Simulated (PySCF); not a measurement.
# C2H7P (dimethylphosphine): levels of theory compared

We compute a comparison of 6 runs (BLYP/6-311+G**, M06-2X/6-311+G**, PBE/6-311+G**, TPSS/6-311+G**, revPBE/6-311+G**, CCSD(T)/6-311+G**) of C2H7P (dimethylphosphine). The job is set up through a Python script.

The calculation is run with PySCF 2.14.0.

**1. The molecule**

C2H7P: 10 atoms, total charge 0, spin state singlet. As SMILES, `CPC`. The C1–H6 distance was set to 2.396 Å, away from the relaxed value. At this shape a bond of the SMILES string is far longer than usual.

Bond lengths: C1–P2 1.853 Å, P2–C3 1.853 Å, C1–H4 1.089 Å, C1–H5 1.088 Å, P2–H7 1.403 Å, C3–H8 1.089 Å, C3–H9 1.088 Å, C3–H10 1.089 Å. Some angles: C1–P2–C3 98.4°, C1–P2–H7 95.3°, C3–P2–H7 95.3°, P2–C1–H4 111.5°, P2–C1–H5 109.1°, P2–C3–H8 108.8°, P2–C3–H9 109.0°, P2–C3–H10 111.5°, H4–C1–H5 109.6°, H8–C3–H9 108.4°.

**2. A single-point energy at BLYP/6-311+G(d,p) (run 1)**

File run.py:

```python
from pyscf import gto, dft

mol = gto.Mole()
mol.atom = '''
C    0.062170   0.305982  -1.709820
P    1.654060   0.623362  -0.816430
C    1.637580  -0.856948   0.297950
H   -0.004470  -0.725438  -2.051930
H   -0.006960   0.978442  -2.562290
H   -1.762610   0.772220  -0.228410
H    2.470370   0.039402  -1.796650
H    0.891960  -0.702418   1.076850
H    2.612550  -0.956448   0.770250
H    1.403230  -1.766928  -0.251800
'''
mol.max_memory = 1860
mol.basis = '6-311+g**'
mol.charge = 0
mol.verbose = 4
mol.build()

calc0 = dft.RKS(mol, xc='blyp')
calc0.conv_tol = 1e-10
calc0.grids.level = 5
calc0.kernel()
if not calc0.converged:
    calc0 = calc0.newton().run(calc0.mo_coeff, calc0.mo_occ)

e_tot = calc0.e_tot
print('E(%s) = %.9f' % ('BLYP', e_tot))
```

Run with:

```sh
$ OMP_NUM_THREADS=1 python run.py
```

Log:

```text
PySCF version 2.14.0

[... 86 lines left out ...]
converged SCF energy = -421.585914531558
E(BLYP) = -421.585914532
```

Wall time 1.7 min (1 thread of Intel Xeon at 2.50GHz (Skylake/Cascade Lake), shared host); peak memory 0.62 GiB.

**3. A single-point energy at M06-2X/6-311+G(d,p) (run 2)**

File mol.xyz:

```xyz
10

C      0.062170     0.305982    -1.709820
P      1.654060     0.623362    -0.816430
C      1.637580    -0.856948     0.297950
H     -0.004470    -0.725438    -2.051930
H     -0.006960     0.978442    -2.562290
H     -1.762610     0.772220    -0.228410
H      2.470370     0.039402    -1.796650
H      0.891960    -0.702418     1.076850
H      2.612550    -0.956448     0.770250
H      1.403230    -1.766928    -0.251800
```

File run.py:

```python
from pyscf import gto, dft

mol = gto.M(
    atom='mol.xyz',
    max_memory=1860,
    basis='6-311+g**',
    spin=0,
    verbose=4,
    charge=0,
)

mf = dft.RKS(mol, xc='m06-2x')
mf.grids.level = 5
mf.conv_tol = 1e-10
mf.kernel()
if not mf.converged:
    mf = mf.newton().run(mf.mo_coeff, mf.mo_occ)

e_tot = mf.e_tot
print('E = %.10f Eh' % e_tot)
```

Run with:

```sh
$ OMP_NUM_THREADS=1 python run.py
```

Log:

```text
PySCF version 2.14.0

[... 83 lines left out ...]
converged SCF energy = -421.54831686001
E = -421.5483168600 Eh
```

Wall time 2.1 min (1 thread of Intel Xeon at 2.50GHz (Skylake/Cascade Lake), shared host); peak memory 0.68 GiB.

Run 3 isn't shown in full; the table further down has it.

**4. The energy at TPSS/6-311+G(d,p) (run 4)**

File start.xyz:

```xyz
10

C      0.062170     0.305982    -1.709820
P      1.654060     0.623362    -0.816430
C      1.637580    -0.856948     0.297950
H     -0.004470    -0.725438    -2.051930
H     -0.006960     0.978442    -2.562290
H     -1.762610     0.772220    -0.228410
H      2.470370     0.039402    -1.796650
H      0.891960    -0.702418     1.076850
H      2.612550    -0.956448     0.770250
H      1.403230    -1.766928    -0.251800
```

File job.py:

```python
from pyscf import gto, dft

mol = gto.Mole()
mol.atom = 'start.xyz'
mol.spin = 0
mol.verbose = 3
mol.max_memory = 1860
mol.charge = 0
mol.basis = '6-311+g**'
mol.build()

ks = dft.RKS(mol)
ks.xc = 'tpss'
ks.grids.level = 5
ks.conv_tol = 1e-10
ks.kernel()
if not ks.converged:
    ks = ks.newton().run(ks.mo_coeff, ks.mo_occ)

energy = ks.e_tot
print('Final energy', energy)
```

Run with:

```sh
$ OMP_NUM_THREADS=1 python job.py
```

Log:

```text
converged SCF energy = -421.677556535623
Final energy -421.6775565356233
```

It took 2.9 min on 1 thread of Intel Xeon at 2.50GHz (Skylake/Cascade Lake), shared host; peak memory 0.69 GiB.

Run 5 isn't shown in full; the table further down has it.

**5. A single-point energy at CCSD(T)/6-311+G(d,p) (run 6)**

File run.py:

```python
from pyscf import gto, scf, cc

mol = gto.M(
    atom='''
C        0.062170       0.305982      -1.709820
P        1.654060       0.623362      -0.816430
C        1.637580      -0.856948       0.297950
H       -0.004470      -0.725438      -2.051930
H       -0.006960       0.978442      -2.562290
H       -1.762610       0.772220      -0.228410
H        2.470370       0.039402      -1.796650
H        0.891960      -0.702418       1.076850
H        2.612550      -0.956448       0.770250
H        1.403230      -1.766928      -0.251800
''',
    verbose=3,
    max_memory=1860,
    basis='6-311+g**',
)

mf = scf.RHF(mol)
mf.conv_tol = 1e-10
mf.kernel()
if not mf.converged:
    mf = mf.newton().run(mf.mo_coeff, mf.mo_occ)

mycc = cc.CCSD(mf, frozen=7)
mycc.kernel()
e_t = mycc.ccsd_t()
energy = mycc.e_tot + e_t
print('Final energy', energy)
```

Run with:

```sh
$ OMP_NUM_THREADS=1 python run.py
```

Log:

```text
converged SCF energy = -420.370149961568
E(CCSD) = -420.8968097448208  E_corr = -0.5266597832528277
CCSD(T) correction = -0.0256573814314119
Final energy -420.92246712625223
```

It took 3.2 min on 1 thread of Intel Xeon at 2.50GHz (Skylake/Cascade Lake), shared host; peak memory 1.5 GiB.

**6. Overview of the runs**

```
run              level  integration grid  frozen core orbitals  energy (Eh)  dipole moment (D) of the reference  HOMO energy (eV)  LUMO energy (eV)  wall time
  1     BLYP/6-311+G**                 5                     –  -421.585915                                1.96             -5.84             -4.07    1.7 min
  2   M06-2X/6-311+G**                 5                     –  -421.548317                                1.84             -8.01             -2.55    2.1 min
  3      PBE/6-311+G**                 5                     –  -421.358306                                1.91             -5.93             -4.16    1.7 min
  4     TPSS/6-311+G**                 5                     –  -421.677557                                2.01             -6.07             -4.09    2.9 min
  5   revPBE/6-311+G**                 5                     –  -421.550759                                1.96             -5.91             -4.13       90 s
  6  CCSD(T)/6-311+G**                 –                     7  -420.922467                                2.73             -9.10              0.02    3.2 min
```

**7. Summary of results**

| quantity | value |
| --- | --- |
| run 6: total energy | -420.92247 Eh |
| run 6: dipole moment (Hartree–Fock density) | 2.73 D |
| run 6: HOMO energy (Hartree–Fock orbitals) | -9.10 eV |
| run 6: LUMO energy (Hartree–Fock orbitals) | 0.02 eV |
| run 6: HOMO–LUMO gap (Hartree–Fock orbitals) | 9.12 eV |
| run 6: correlation energy (7 core orbitals frozen) | -552.3 mEh |
| run 6: (T) correction | -25.66 mEh |
| run 6: T1 diagnostic | 0.031 |

Over runs 1, 2, 3, 4, 5 the dipole moment (its size) runs from 1.84 D (M06-2X/6-311+G**) to 2.01 D (TPSS/6-311+G**). Over runs 1, 2, 3, 4, 5 the HOMO–LUMO gap runs from 1.76 eV (BLYP/6-311+G**) to 5.45 eV (M06-2X/6-311+G**). Totals of different functionals can't be ranked against each other. In run 6 the T1 diagnostic is large, so a single reference may not serve. In runs 1, 2, 3, 4, 5, 6 a closed-shell determinant meets a far-stretched bond, which it describes badly. All runs together took 13 min, the longest 3.2 min.
